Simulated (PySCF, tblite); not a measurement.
# C4H8O: changes of charge

Aim: compute the changes of charge of C4H8O (`C=CCOC`).

Programs: tblite 0.8.0 and PySCF 2.14.0, with routines of our own; each step states its level. All values are computed. Atoms count from 0.

## Step 1: The system as given

13 atoms, charge 0, multiplicity 1; geometry from: start built from the parent or by distance geometry.

## Step 2: Relaxing the molecule with GFN2-xTB

The job: settings as JSON, then the geometry in Å.

```
{"job": {"kind": "relax", "xc": "GFN2-xTB", "basis": "xTB"}, "charge": 0, "multiplicity": 1}
C      1.963100    -0.401700    -0.649900
C      1.064000    -0.370700     0.349000
C      0.073900     0.685700     0.608200
O     -1.241600     0.123300     0.691600
C     -1.847500    -0.122500    -0.543000
H      1.960500     0.391400    -1.398700
H      2.658700    -1.203200    -0.761100
H      1.097200    -1.181900     1.101000
H      0.081200     1.467400    -0.165300
H      0.264900     1.171400     1.569900
H     -2.839600    -0.559300    -0.393900
H     -1.978300     0.818300    -1.094100
H     -1.265200    -0.817200    -1.135200
```

Command:

```console
$ OMP_NUM_THREADS=1 python redox_run.py task.json out
```

This one command runs all jobs of the session in turn.

Output:

```text
step      E/eV     max force
  0    -453.22372    2.260
  1    -453.27345    1.464
  2    -453.29323    0.469
  3    -453.29966    0.249
  4    -453.30551    0.175
  5    -453.30846    0.177
  6    -453.31037    0.159
  7    -453.31176    0.109
  8    -453.31260    0.060
  9    -453.31305    0.054
 10    -453.31335    0.051
 11    -453.31375    0.056
 12    -453.31439    0.082
 13    -453.31532    0.098
 14    -453.31631    0.093
 15    -453.31711    0.077
 16    -453.31762    0.062
 17    -453.31803    0.050
 18    -453.31843    0.063
 19    -453.31875    0.049
 20    -453.31907    0.049
 21    -453.31948    0.055
 22    -453.32002    0.069
 23    -453.32063    0.079
 24    -453.32125    0.067
 25    -453.32194    0.071
 26    -453.32286    0.080
 27    -453.32390    0.079
 28    -453.32475    0.081
 29    -453.32545    0.070
 30    -453.32602    0.064
 31    -453.32640    0.055
 32    -453.32670    0.044
 33    -453.32692    0.031
 34    -453.32705    0.025
 35    -453.32711    0.021
 36    -453.32715    0.018
 37    -453.32720    0.017
 38    -453.32725    0.020
 39    -453.32731    0.026
 40    -453.32738    0.029
 41    -453.32749    0.027
 42    -453.32766    0.036
 43    -453.32789    0.043
 44    -453.32816    0.038
 45    -453.32838    0.033
 46    -453.32854    0.037
 47    -453.32870    0.040
 48    -453.32887    0.036
 49    -453.32901    0.028
 50    -453.32909    0.025
 51    -453.32914    0.022
 52    -453.32920    0.025
 53    -453.32930    0.023
 54    -453.32939    0.023
 55    -453.32947    0.019
 56    -453.32951    0.016
 57    -453.32954    0.013
 58    -453.32956    0.011
 59    -453.32958    0.011
 60    -453.32960    0.011
 61    -453.32961    0.008
```

Step by step: (not every step is listed)

```
step  energy from step 0 (eV)  largest force (eV/Å)
   0                   0.0000                2.2597
   1                  -0.0497                1.4644
   2                  -0.0695                0.4687
   3                  -0.0759                0.2489
   4                  -0.0818                0.1747
   5                  -0.0847                0.1775
   6                  -0.0866                0.1587
   7                  -0.0880                0.1086
   8                  -0.0889                0.0603
  12                  -0.0907                0.0825
  16                  -0.0939                0.0616
  20                  -0.0953                0.0487
  24                  -0.0975                0.0671
  28                  -0.1010                0.0808
  32                  -0.1030                0.0443
  36                  -0.1034                0.0182
  40                  -0.1037                0.0287
  44                  -0.1044                0.0377
  48                  -0.1051                0.0361
  52                  -0.1055                0.0247
  56                  -0.1058                0.0155
  57                  -0.1058                0.0127
  58                  -0.1058                0.0109
  59                  -0.1059                0.0111
  60                  -0.1059                0.0112
  61                  -0.1059                0.0082
```

Close pairs (by a distance rule), those that changed most:

```csv
bond,before (Å),after (Å),change (Å)
C1–C2,1.471,1.502,+0.031
C0–C1,1.344,1.319,-0.025
C1–H7,1.107,1.082,-0.025
C2–O3,1.433,1.413,-0.020
C4–H12,1.083,1.096,+0.013
C0–H5,1.091,1.078,-0.012
C0–H6,1.067,1.077,+0.010
O3–C4,1.397,1.405,+0.008
```

The end geometry stands in the next job.

## Step 3: Harmonic vibrations with GFN2-xTB

The job: settings as JSON, then the geometry in Å.

```
{"job": {"kind": "ir", "xc": "GFN2-xTB", "basis": "xTB"}, "charge": 0, "multiplicity": 1}
C      1.917044    -0.345798    -0.666922
C      1.025535    -0.390276     0.304436
C      0.055651     0.713227     0.616862
O     -1.281742     0.266706     0.708745
C     -1.809616    -0.161096    -0.520865
H      2.008374     0.512565    -1.313075
H      2.602527    -1.155806    -0.850228
H      0.938039    -1.259637     0.942180
H      0.140389     1.514874    -0.133208
H      0.280082     1.127323     1.605848
H     -2.839764    -0.455036    -0.329644
H     -1.791932     0.649124    -1.261175
H     -1.253362    -1.015198    -0.924329
```

Output:

```text
mode    cm-1     km/mol
  1      66.7      0.56
  2     127.1      4.08
  3     193.5      2.19
  4     315.2      7.78
  5     405.0      1.68
  6     444.7      5.86
  7     642.6      5.36
  8     898.1     12.67
  9     911.3      7.40
 10     943.7     15.36
 11     990.3     13.85
 12    1026.4     17.26
 13    1094.5     54.81
 14    1122.2     39.25
 15    1137.6      4.46
 16    1160.1      1.39
 17    1252.8     10.61
 18    1264.2      4.49
 19    1323.5     12.51
 20    1405.1      0.47
 21    1413.4      0.26
 22    1447.2      0.67
 23    1469.1      4.79
 24    1492.8      3.57
 25    1716.7      3.72
 26    2857.7     61.21
 27    2896.2     60.07
 28    2924.5     33.31
 29    2938.1     37.65
 30    3028.9     20.99
 31    3068.3     23.46
 32    3095.3     24.78
 33    3123.5     48.64
ZPE 288.276  H(298)-E 307.514  G(298)-E 211.013 kJ/mol  S 323.67 J/(mol K)
```

Which atoms move in the most intense modes:

```
cm⁻¹  km/mol                      atoms
1094    54.8  O3 24 %, C4 19 %, C2 17 %
1122    39.2           O3 27 %, C2 21 %
2858    61.2                    H8 93 %
2896    60.1         H11 74 %, H12 18 %
2924    33.3         H12 73 %, H11 19 %
2938    37.6                    H9 90 %
3095    24.8           H5 70 %, H6 25 %
3124    48.6           H6 66 %, H5 22 %
```

## Step 4: Geometry optimisation at PBE0-D3(BJ)/def2-SVP

The job, as its differences from that of step 3:

```diff
@@ -1,2 +1,2 @@
-{"job": {"kind": "ir", "xc": "GFN2-xTB", "basis": "xTB"}, "charge": 0, "multiplicity": 1}
+{"job": {"xc": "PBE0", "basis": "def2-SVP", "d3": "d3bj", "grid": 1, "kind": "geom"}, "charge": 0, "multiplicity": 1}
 C      1.917044    -0.345798    -0.666922
```

Output:

```text
step   0  E = -231.97663147  max force = 0.013358
step   1  E = -231.97798593  max force = 0.002370
step   2  E = -231.97801168  max force = 0.000216
step   3  E = -231.97801581  max force = 0.000388
optimisation converged
```

Wall time 22 s (1 thread of Arm Neoverse N1, shared host).

Step by step:

| step | energy from step 0 (eV) | largest force component (eV/Å) |
| --- | --- | --- |
| 0 | 0.0000 | 0.6869 |
| 1 | -0.0369 | 0.1219 |
| 2 | -0.0376 | 0.0111 |
| 3 | -0.0377 | 0.0200 |

Close pairs (by a distance rule), those that changed most:

```csv
bond,before (Å),after (Å),change (Å)
C0–H5,1.078,1.095,+0.017
C0–H6,1.077,1.093,+0.016
C1–H7,1.082,1.097,+0.015
C0–C1,1.319,1.333,+0.014
C2–O3,1.413,1.401,-0.012
C4–H11,1.098,1.109,+0.011
C4–H10,1.088,1.099,+0.011
C4–H12,1.096,1.106,+0.010
```

The end geometry stands in the next job.

| at the end point | value |
| --- | --- |
| point group (found at 0.08 Å tolerance) | C1 |
| rotational constants (GHz, main isotopes) | 10.997, 3.092, 2.722 |
| dipole moment (D) | 1.15 |

## Step 5: Harmonic vibrations (C₄H₈O): PBE0-D3(BJ)/def2-SVP

The job: settings as JSON, then the geometry in Å.

```
{"job": {"xc": "PBE0", "basis": "def2-SVP", "d3": "d3bj", "grid": 2, "kind": "hessian"}, "charge": 0, "multiplicity": 1}
C      1.945561    -0.347091    -0.615420
C      1.016332    -0.393363     0.339076
C      0.025573     0.696768     0.623938
O     -1.299114     0.243104     0.671450
C     -1.807343    -0.148540    -0.568065
H      2.031386     0.516879    -1.283356
H      2.660835    -1.160598    -0.762876
H      0.941911    -1.272813     0.990932
H      0.142701     1.514191    -0.117675
H      0.229733     1.124843     1.619629
H     -2.848850    -0.463501    -0.414931
H     -1.796579     0.685231    -1.298665
H     -1.244414    -0.991331    -1.011572
```

Output:

```text
coarse grid: 10392 points
cycle   1  E = -231.8830526060  dE =  4.052e-01  |g| = 5.129e-01  |ddm| = 3.470e+00
cycle   2  E = -231.8440223778  dE =  3.903e-02  |g| = 6.964e-01  |ddm| = 1.172e+00
cycle   3  E = -231.9369619925  dE = -9.294e-02  |g| = 7.313e-02  |ddm| = 7.271e-01
cycle   4  E = -231.9379673440  dE = -1.005e-03  |g| = 2.459e-02  |ddm| = 8.336e-02
cycle   5  E = -231.9381221485  dE = -1.548e-04  |g| = 4.977e-03  |ddm| = 2.771e-02
cycle   6  E = -231.9381259817  dE = -3.833e-06  |g| = 3.053e-03  |ddm| = 6.925e-03
final grid: 99016 points
cycle   7  E = -231.9780657983  dE = -1.379e-05  |g| = 1.037e-02  |ddm| = 2.250e-02
cycle   8  E = -231.9780382437  dE =  2.755e-05  |g| = 1.535e-02  |ddm| = 2.066e-02
cycle   9  E = -231.9780893212  dE = -5.108e-05  |g| = 1.475e-03  |ddm| = 1.321e-02
cycle  10  E = -231.9780899027  dE = -5.815e-07  |g| = 2.172e-04  |ddm| = 1.657e-03
cycle  11  E = -231.9780899118  dE = -9.082e-09  |g| = 1.039e-04  |ddm| = 2.684e-04
cycle  12  E = -231.9780899141  dE = -2.324e-09  |g| = 1.299e-05  |ddm| = 9.107e-05
cycle  13  E = -231.9780899142  dE = -3.706e-11  |g| = 2.719e-06  |ddm| = 1.889e-05
converged SCF energy = -231.9780899142

mode    cm-1
  1      93.7
  2     129.5
  3     201.5
  4     323.1
  5     407.5
  6     456.3
  7     661.7
  8     917.0
  9     955.7
 10     981.1
 11    1010.1
 12    1038.7
 13    1148.6
 14    1180.8
 15    1198.9
 16    1241.0
 17    1292.0
 18    1310.2
 19    1373.1
 20    1432.2
 21    1454.6
 22    1458.9
 23    1465.5
 24    1490.7
 25    1743.9
 26    2991.3
 27    2998.7
 28    3067.1
 29    3098.0
 30    3154.3
 31    3160.6
 32    3174.5
 33    3258.9
ZPE 298.286  H(298)-E 317.126  G(298)-E 221.303 kJ/mol  S 321.39 J/(mol K)
```

It took 4.6 min on 1 thread of Arm Neoverse N1, shared host; peak memory 1.6 GiB.

Zero-point energy 298.29 kJ/mol (xTB gave 288.28).

## Step 6: Single point (C₄H₈O): wB97X-D3(BJ)/ma-def2-TZVP

Geometry: PBE0-D3(BJ)/def2-SVP.

The job, as its differences from that of step 5:

```diff
@@ -1,2 +1,2 @@
-{"job": {"xc": "PBE0", "basis": "def2-SVP", "d3": "d3bj", "grid": 2, "kind": "hessian"}, "charge": 0, "multiplicity": 1}
+{"job": {"kind": "sp", "xc": "wB97X", "basis": "ma-def2-TZVP", "d3": "d3bj", "grid": 2}, "charge": 0, "multiplicity": 1}
 C      1.945561    -0.347091    -0.615420
```

Output:

```text
coarse grid: 10392 points
cycle   1  E = -232.5581483975  dE =  6.118e-01  |g| = 5.514e-01  |ddm| = 2.459e+00
cycle   2  E = -232.5627323904  dE = -4.584e-03  |g| = 5.823e-01  |ddm| = 7.357e-01
cycle   3  E = -232.6174154984  dE = -5.468e-02  |g| = 4.668e-02  |ddm| = 3.179e-01
cycle   4  E = -232.6178758696  dE = -4.604e-04  |g| = 1.692e-02  |ddm| = 6.895e-02
cycle   5  E = -232.6179482007  dE = -7.233e-05  |g| = 4.490e-03  |ddm| = 2.372e-02
cycle   6  E = -232.6179536836  dE = -5.483e-06  |g| = 9.362e-04  |ddm| = 7.684e-03
final grid: 99016 points
cycle   7  E = -232.6075334378  dE = -4.380e-05  |g| = 5.372e-03  |ddm| = 4.722e-02
cycle   8  E = -232.6075332572  dE =  1.806e-07  |g| = 5.619e-03  |ddm| = 7.101e-03
cycle   9  E = -232.6075382417  dE = -4.985e-06  |g| = 3.858e-04  |ddm| = 2.812e-03
cycle  10  E = -232.6075382696  dE = -2.784e-08  |g| = 1.629e-04  |ddm| = 6.053e-04
cycle  11  E = -232.6075382759  dE = -6.353e-09  |g| = 2.179e-05  |ddm| = 2.076e-04
converged SCF energy = -232.6075382759
```

It took 16 s on 1 thread of Arm Neoverse N1, shared host.

## Step 7: Single point (C4H8O+ (doublet)): wB97X-D3(BJ)/ma-def2-TZVP

Geometry: PBE0-D3(BJ)/def2-SVP, that of another charge or spin state.

The job, as its differences from that of step 6:

```diff
@@ -1,2 +1,2 @@
-{"job": {"kind": "sp", "xc": "wB97X", "basis": "ma-def2-TZVP", "d3": "d3bj", "grid": 2}, "charge": 0, "multiplicity": 1}
+{"job": {"kind": "sp", "xc": "wB97X", "basis": "ma-def2-TZVP", "d3": "d3bj", "grid": 2}, "charge": 1, "multiplicity": 2}
 C      1.945561    -0.347091    -0.615420
```

Output:

```text
final grid: 99016 points
cycle   1  E = -232.2431484660  dE = -4.961e-10  |g| = 1.644e-05  |ddm| = 2.781e-05
converged SCF energy = -232.2431484660
```

It took 2.2 min on 1 thread of Arm Neoverse N1, shared host; peak memory 0.81 GiB.

## Step 8: Relaxing the molecule with GFN2-xTB

This step treats C4H8O+ (doublet), labelled `[CH2][CH+]COC` (the label fixes atoms and charge, not where charge and spin sit).

The job: settings as JSON, then the geometry in Å.

```
{"job": {"kind": "relax", "xc": "GFN2-xTB", "basis": "xTB"}, "charge": 1, "multiplicity": 2}
C      1.961800    -0.353200    -0.620700
C      1.005600    -0.384700     0.316100
C      0.043000     0.689200     0.627100
O     -1.301600     0.257700     0.650800
C     -1.810600    -0.152400    -0.556700
H      2.020400     0.515200    -1.292100
H      2.661300    -1.154800    -0.773900
H      0.953400    -1.263800     0.996000
H      0.151700     1.507400    -0.118900
H      0.220400     1.122200     1.624900
H     -2.855800    -0.467500    -0.421800
H     -1.805000     0.678500    -1.298800
H     -1.255600    -0.989000    -0.995000
```

Output:

```text
step      E/eV     max force
  0    -439.30769    2.220
  1    -439.41793    0.721
  2    -439.43818    0.277
  3    -439.44543    0.324
  4    -439.45614    0.270
  5    -439.46106    0.184
  6    -439.46336    0.123
  7    -439.46452    0.107
  8    -439.46598    0.119
  9    -439.46721    0.094
 10    -439.46827    0.080
 11    -439.46925    0.084
 12    -439.47043    0.093
 13    -439.47175    0.089
 14    -439.47291    0.070
 15    -439.47380    0.067
 16    -439.47455    0.083
 17    -439.47527    0.081
 18    -439.47604    0.076
 19    -439.47685    0.092
 20    -439.47779    0.111
 21    -439.47913    0.131
 22    -439.48130    0.156
 23    -439.48458    0.208
 24    -439.48953    0.266
 25    -439.49684    0.284
 26    -439.50231    0.199
 27    -439.50622    0.185
 28    -439.50932    0.153
 29    -439.51274    0.143
 30    -439.51623    0.140
 31    -439.51937    0.204
 32    -439.52278    0.149
 33    -439.52697    0.161
 34    -439.53394    0.212
 35    -439.53657    0.147
 36    -439.53990    0.119
 37    -439.54183    0.136
 38    -439.54434    0.177
 39    -439.54636    0.161
 40    -439.54821    0.148
 41    -439.55042    0.198
 42    -439.55286    0.278
 43    -439.55729    0.331
 44    -439.56194    0.232
 45    -439.56974    0.196
 46    -439.57177    0.158
 47    -439.57587    0.166
 48    -439.58121    0.146
 49    -439.58319    0.113
 50    -439.58449    0.093
 51    -439.58635    0.090
 52    -439.58779    0.095
 53    -439.58958    0.111
 54    -439.59178    0.136
 55    -439.59533    0.179
 56    -439.60132    0.213
 57    -439.60903    0.264
 58    -439.60748    0.433
 59    -439.62128    0.304
 60    -439.62698    0.197
 61    -439.63906    0.235
 62    -439.64428    0.243
 63    -439.65399    0.297
 64    -439.65945    0.219
 65    -439.66573    0.163
 66    -439.65290    0.733
 67    -439.67291    0.196
 68    -439.67597    0.145
 69    -439.68068    0.179
 70    -439.68275    0.108
 71    -439.68527    0.109
 72    -439.68627    0.086
 73    -439.68677    0.074
 74    -439.68701    0.042
 75    -439.68717    0.032
 76    -439.68729    0.046
 77    -439.68741    0.025
 78    -439.68754    0.028
 79    -439.68759    0.017
 80    -439.68763    0.016
 81    -439.68766    0.012
 82    -439.68768    0.012
 83    -439.68771    0.013
 84    -439.68772    0.008
```

Step by step: (not every step is listed)

```csv
step,energy from step 0 (eV),largest force (eV/Å)
0,0.0000,2.2198
1,-0.1102,0.7209
2,-0.1305,0.2768
3,-0.1377,0.3242
4,-0.1485,0.2703
5,-0.1534,0.1841
6,-0.1557,0.1226
7,-0.1568,0.1070
8,-0.1583,0.1191
15,-0.1661,0.0665
22,-0.1736,0.1558
29,-0.2051,0.1432
36,-0.2322,0.1195
43,-0.2496,0.3315
50,-0.2768,0.0933
57,-0.3013,0.2642
64,-0.3518,0.2189
71,-0.3776,0.1087
78,-0.3799,0.0279
79,-0.3799,0.0175
80,-0.3799,0.0156
81,-0.3800,0.0124
82,-0.3800,0.0122
83,-0.3800,0.0130
84,-0.3800,0.0079
```

Distances of close pairs at the start and the end, largest changes first:

```csv
bond,before (Å),after (Å),change (Å)
C2–O3,1.412,1.370,-0.042
C1–H7,1.113,1.082,-0.030
C4–H11,1.114,1.092,-0.022
C0–H5,1.099,1.080,-0.020
O3–C4,1.373,1.390,+0.017
C2–H9,1.102,1.118,+0.016
C1–C2,1.475,1.489,+0.014
C2–H8,1.113,1.105,-0.007
```

The final coordinates are the input of the step that follows.

## Step 9: Harmonic vibrations with GFN2-xTB

The job: settings as JSON, then the geometry in Å.

```
{"job": {"kind": "ir", "xc": "GFN2-xTB", "basis": "xTB"}, "charge": 1, "multiplicity": 2}
C      2.521349    -0.084534    -0.106032
C      1.291889    -0.522009     0.192856
C      0.064670     0.285429    -0.051131
O     -1.087801    -0.414731     0.193454
C     -2.295111    -0.016523    -0.369031
H      2.716248     0.916762    -0.459692
H      3.376081    -0.737750    -0.027296
H      1.123810    -1.498685     0.628192
H      0.067525     0.784679    -1.037443
H      0.143694     1.128782     0.677899
H     -3.008119     0.194469     0.441302
H     -2.207924     0.844569    -1.035174
H     -2.717356    -0.875705    -0.910894
```

Output:

```text
mode    cm-1     km/mol
  1      56.0      4.65
  2      86.4     12.88
  3     109.1      8.28
  4     221.5     10.23
  5     430.3     10.45
  6     440.8      8.57
  7     515.0     40.59
  8     702.3    162.76
  9     884.7     10.21
 10     905.5     13.25
 11     947.9     51.71
 12    1008.6    108.22
 13    1023.8     10.69
 14    1063.3     29.94
 15    1088.5      6.78
 16    1139.9      2.67
 17    1165.1     44.53
 18    1214.7      3.38
 19    1254.0     37.69
 20    1291.5     92.78
 21    1338.6     24.03
 22    1359.9     68.58
 23    1364.5    158.61
 24    1409.2     97.62
 25    1562.9    101.70
 26    2659.4     39.55
 27    2823.3      5.47
 28    2871.1     23.41
 29    2909.6    174.25
 30    2990.0      6.08
 31    3067.8      9.34
 32    3084.6     53.04
 33    3117.6     26.66
ZPE 275.786  H(298)-E 296.479  G(298)-E 195.518 kJ/mol  S 338.63 J/(mol K)
```

Which atoms move in the most intense modes:

```
cm⁻¹  km/mol                                atoms
 702   162.8   H9 25 %, C2 25 %, H6 15 %, H7 13 %
1009   108.2  C4 26 %, C2 16 %, O3 16 %, H12 14 %
1292    92.8                     H8 53 %, H9 25 %
1360    68.6                     H6 40 %, H5 37 %
1364   158.6         H10 39 %, H12 39 %, H11 10 %
1409    97.6         H11 39 %, H12 27 %, H10 26 %
1563   101.7                     C1 48 %, C0 41 %
2910   174.2                   H10 50 %, H12 45 %
```

## Step 10: Geometry optimisation at PBE0-D3(BJ)/def2-SVP

This step treats C4H8O+ (doublet), labelled `[CH2][CH+]COC` (the label fixes atoms and charge, not where charge and spin sit).

The job, as its differences from that of step 9:

```diff
@@ -1,2 +1,2 @@
-{"job": {"kind": "ir", "xc": "GFN2-xTB", "basis": "xTB"}, "charge": 1, "multiplicity": 2}
+{"job": {"xc": "PBE0", "basis": "def2-SVP", "d3": "d3bj", "grid": 1, "kind": "geom"}, "charge": 1, "multiplicity": 2}
 C      2.521349    -0.084534    -0.106032
```

Output:

```text
step   0  E = -231.64195948  max force = 0.027941
step   1  E = -231.64450555  max force = 0.005833
step   2  E = -231.64485101  max force = 0.001889
step   3  E = -231.64494343  max force = 0.000955
step   4  E = -231.64496679  max force = 0.000765
step   5  E = -231.64497543  max force = 0.000393
optimisation converged
```

It took 55 s on 1 thread of Arm Neoverse N1, shared host.

Step by step:

```csv
step,energy from step 0 (eV),largest force component (eV/Å)
0,0.0000,1.4368
1,-0.0693,0.2999
2,-0.0787,0.0971
3,-0.0812,0.0491
4,-0.0818,0.0393
5,-0.0821,0.0202
```

Close pairs (by a distance rule), those that changed most:

| bond | before (Å) | after (Å) | change (Å) |
| --- | --- | --- | --- |
| C1–C2 | 1.489 | 1.462 | -0.027 |
| C0–C1 | 1.339 | 1.365 | +0.027 |
| O3–C4 | 1.390 | 1.415 | +0.025 |
| C2–O3 | 1.370 | 1.351 | -0.019 |
| C2–H9 | 1.118 | 1.136 | +0.019 |
| C0–H5 | 1.080 | 1.095 | +0.016 |
| C0–H6 | 1.079 | 1.093 | +0.015 |
| C1–H7 | 1.082 | 1.097 | +0.014 |

The final coordinates are the input of the step that follows.

```
                         at the end point                 value
  point group (found at 0.08 Å tolerance)                    C1
rotational constants (GHz, main isotopes)  27.043, 2.239, 2.125
                                     ⟨S²⟩                 0.758
```

(Continued in part 2 of 2.)
